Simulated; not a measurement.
Input file for the program: U-CCSD(T)/cc-pVDZ on CH2O2 (SMILES O=CO), a point of a bond scan (R = 0.778 Å).

Input:
```yaml
crystal:
  periodic: [false, false, false]
  atoms:
    - {symbol: O, position_ang: [-0.61348862, 0.97602168, 0.15784499]}
    - {symbol: C, position_ang: [-0.37364633, -0.18996972, 0.03505430]}
    - {symbol: O, position_ang: [0.84795257, -0.71189604, -0.16855699]}
    - {symbol: H, position_ang: [-1.11669459, -0.99665294, 0.07136674]}
    - {symbol: H, position_ang: [1.35587928, -0.12360627, -0.19050860]}
basis:
  gaussian:
    orbitals: cc-pVDZ
correlation: {method: ccsd_t, electrons: outside_noble_gas}
scf: {omitted_lower_state_checks: [cluster_reference]}
magnetization: {spin_polarized: true, initial_magnetization: 0}
```

Program output:

```
WARN dft: RAYON_NUM_THREADS=1 ignored (pool sized by the plan → 1); use --threads N
Functional definition: HF
these checks for a lower state are left out or cut short: cluster_reference
integrals: 0.03 GiB planned
471 factors; integrals over basis functions are off by at most 1.1e-3 eV
mean field: 0.10 GiB planned
mean field evaluation 1: about -5132.6251 eV, gradient 2.8e1 eV
mean field evaluation 2: about -5132.7173 eV, gradient 2.8e1 eV
mean field evaluation 4: about -5135.6157 eV, gradient 2.3e0 eV
mean field evaluation 8: about -5135.6630 eV, gradient 2.2e-3 eV
mean field -5135.66302097 eV, -188.7321349433 hartree, gradient 7.7e-6 eV, S^2 0.000000; 0 other end points of the search recorded, 0 dependent functions left out
3 core orbitals not correlated
reference -5135.66302097 eV, -188.7321349433 hartree; 9, 9 occupied and 40, 40 virtual orbitals, 471 factors
second order -13.35524866 eV of doubles, -0.00000000 eV of singles
coupled cluster: 0.16 GiB planned
cycle   1  -13.28066695 eV  change    7.5e-2 eV  update   9.4e-2
cycle   2  -13.62706744 eV  change   -3.5e-1 eV  update   2.8e-2
cycle   3  -13.72498265 eV  change   -9.8e-2 eV  update   1.5e-2
cycle   4  -13.71842108 eV  change    6.6e-3 eV  update   3.3e-3
cycle   5  -13.71675562 eV  change    1.7e-3 eV  update   1.2e-3
cycle   6  -13.71676083 eV  change   -5.2e-6 eV  update   3.1e-4
cycle   7  -13.71666184 eV  change    9.9e-5 eV  update   1.0e-4
cycle   8  -13.71665331 eV  change    8.5e-6 eV  update   4.1e-5
cycle   9  -13.71665796 eV  change   -4.6e-6 eV  update   1.3e-5
perturbative correction -0.39181728 eV, -0.0143990194 hartree
Total energy: -5149.77149620 eV, -189.2506118450 hartree
Checks for a lower state left out: cluster_reference
```

The calculation finished and met its thresholds.

Cost: around 2.9 core-seconds (rough).
